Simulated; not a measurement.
Input for the program: R-CCSD(T)/aug-cc-pVDZ on C2H7N (a complex), monomers drawn apart or pushed together.

Input:
```yaml
crystal:
  periodic: [false, false, false]
  atoms:
    - {symbol: N, position_ang: [0.12295515, -0.08712477, -0.16612172]}
    - {symbol: H, position_ang: [0.32890160, 0.70779345, -0.76037602]}
    - {symbol: H, position_ang: [0.72356996, -0.84903293, -0.45978954]}
    - {symbol: H, position_ang: [-0.83349680, -0.36547020, -0.35436487]}
    - {symbol: C, position_ang: [-0.42580314, -0.31956906, 3.89027031]}
    - {symbol: C, position_ang: [0.36840231, 0.41381814, 3.12284014]}
    - {symbol: H, position_ang: [-1.11667355, -1.03890517, 3.46561579]}
    - {symbol: H, position_ang: [-0.42150810, -0.23501454, 4.97082370]}
    - {symbol: H, position_ang: [1.05668330, 1.13094574, 3.55674166]}
    - {symbol: H, position_ang: [0.36150423, 0.32554521, 2.04155115]}
basis:
  gaussian:
    orbitals: aug-cc-pVDZ
magnetization: {spin_polarized: false}
correlation: {method: ccsd_t, electrons: outside_noble_gas}
scf: {lower_state_search: off}
```

Program output:

```
WARN dft: RAYON_NUM_THREADS=1 ignored (pool sized by the plan → 1); use --threads N
Functional definition: HF
these checks for a lower state are left out or cut short: stability, starts, cluster_reference, orbital_swaps, neighbouring_geometries, increment
integrals: 0.29 GiB planned
1291 factors; integrals over basis functions are off by at most 8.3e-4 eV
mean field: 0.29 GiB planned
mean field evaluation 1: about -3649.3872 eV, gradient 4.0e1 eV
mean field evaluation 2: about -3649.3872 eV, gradient 4.0e1 eV
mean field evaluation 4: about -3653.0417 eV, gradient 3.0e0 eV
mean field evaluation 8: about -3653.0728 eV, gradient 1.3e-4 eV
mean field -3653.07277610 eV, -134.2479483799 hartree, gradient 1.9e-6 eV, S^2 0.000000; 0 other end points of the search recorded, 0 dependent functions left out
3 core orbitals not correlated
reference -3653.07277610 eV, -134.2479483799 hartree; 10, 10 occupied and 119, 119 virtual orbitals, 1291 factors
second order -13.24946902 eV of doubles, -0.00000000 eV of singles
coupled cluster: 0.82 GiB planned
cycle   1  -13.99938117 eV  change   -7.5e-1 eV  update   7.5e-2
cycle   2  -14.37307434 eV  change   -3.7e-1 eV  update   2.5e-2
cycle   3  -14.43755276 eV  change   -6.4e-2 eV  update   1.0e-2
cycle   4  -14.43634693 eV  change    1.2e-3 eV  update   3.1e-3
cycle   5  -14.43671549 eV  change   -3.7e-4 eV  update   9.9e-4
cycle   6  -14.43671251 eV  change    3.0e-6 eV  update   2.5e-4
cycle   7  -14.43666788 eV  change    4.5e-5 eV  update   8.4e-5
cycle   8  -14.43667049 eV  change   -2.6e-6 eV  update   3.4e-5
cycle   9  -14.43666697 eV  change    3.5e-6 eV  update   1.5e-5
perturbative correction -0.46358822 eV, -0.0170365530 hartree
Total energy: -3667.97303129 eV, -134.7955226584 hartree
Checks for a lower state left out: stability, starts, cluster_reference, orbital_swaps, neighbouring_geometries, increment
```

The run converged.

Cost: roughly 16 core-seconds.
